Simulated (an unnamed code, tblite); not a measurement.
Cn (charge -1): E(high spin) − E(low spin) (eV) at several levels, gas phase, relaxed structures; the unnamed code, xTB through tblite. Each state is relaxed at the level in the geometry column; the other columns are single points. Clusters are the lowest isomers that short searches found in that spin, judged at the geometry's level. xTB has no spin-polarisation term. The structures are stationary points that may keep the symmetry of their start. Correlated methods freeze inner cores and use unrestricted references for open shells. Remarks come from the PBE and PBE0 runs and from stability tests at other levels; not every state was tested. A HOMO above zero means that the electron is unbound at that level and held by the basis, or that self-interaction error raises the level; the energy of removing that electron tells which. HOMO above LUMO (over both spins in singlets and doublets, within one spin in higher multiplets; at PBE or PBE0), or a gap under 0.15 eV within one spin, warns that the state may not be the lowest or that an electron is smeared out.

```
species              state            geometry  GFN1-xTB  GFN2-xTB  PBE-D4/def2-TZVPD  r2SCAN-D4/def2-TZVPD  RPA@PBE/def2-TZVPD  CCSD(T)/def2-TZVPPD                                                                            remarks
    C3⁻  quartet − doublet  PBE0-D4/def2-TZVPD      1.49      1.79               1.70                  1.62                1.85                 2.07                          HOMO above zero at PBE or PBE0, HOMO above zero (quartet)
    C4⁻  quartet − doublet   PBE-D4/def2-TZVPD      3.82      3.36               2.84                  2.76                2.89                 2.96  HOMO above zero (quartet), gap within one spin near zero at PBE or PBE0 (quartet)
```

Q: Estimate the rows for C5⁻ (quartet − doublet, PBE-D4/def2-SVPD geometry).

A: 
```csv
species,state,geometry,GFN1-xTB,GFN2-xTB,PBE-D4/def2-TZVPD,r2SCAN-D4/def2-TZVPD,RPA@PBE/def2-TZVPD,CCSD(T)/def2-TZVPPD,remarks
C5⁻,quartet − doublet,PBE-D4/def2-SVPD,1.66,2.03,1.88,1.80,1.93,2.30,HOMO above zero at PBE or PBE0
```

Over the 3 species that have every level, the mean is 2.32 at GFN1-xTB, 2.39 at GFN2-xTB, 2.14 at PBE-D4/def2-TZVPD, 2.06 at r2SCAN-D4/def2-TZVPD, 2.22 at RPA@PBE/def2-TZVPD, 2.44 at CCSD(T)/def2-TZVPPD. The mean absolute difference from CCSD(T)/def2-TZVPPD, which is a yardstick and not exact, is 0.69 for GFN1-xTB, 0.32 for GFN2-xTB, 0.30 for PBE-D4/def2-TZVPD, 0.38 for r2SCAN-D4/def2-TZVPD, 0.22 for RPA@PBE/def2-TZVPD (levels in sets of like size).

Cost: wall time on Arm Neoverse V1 or Arm Neoverse V2: PBE0-D4/def2-TZVPD relaxation in the unnamed code (3 atoms), 1.3 s on 4 threads; PBE-D4/def2-TZVPD relaxation in the unnamed code (4 atoms), 4.4 s on 4 threads; PBE0-D4/def2-TZVPD single point in the unnamed code (3 runs, 3 to 5 atoms), 4.2 to 6 s each on 4 threads; CCSD(T)/def2-TZVPPD single point in the unnamed code (6 runs, 3 to 5 atoms), 3.6 s to 6.9 min each on 4 threads; PBE-D4/def2-SVPD relaxation in the unnamed code (5 atoms), 67 s on 4 threads. The times give a sense of scale, and aren't a controlled comparison. The hosts were shared, and the unnamed code was a development build.
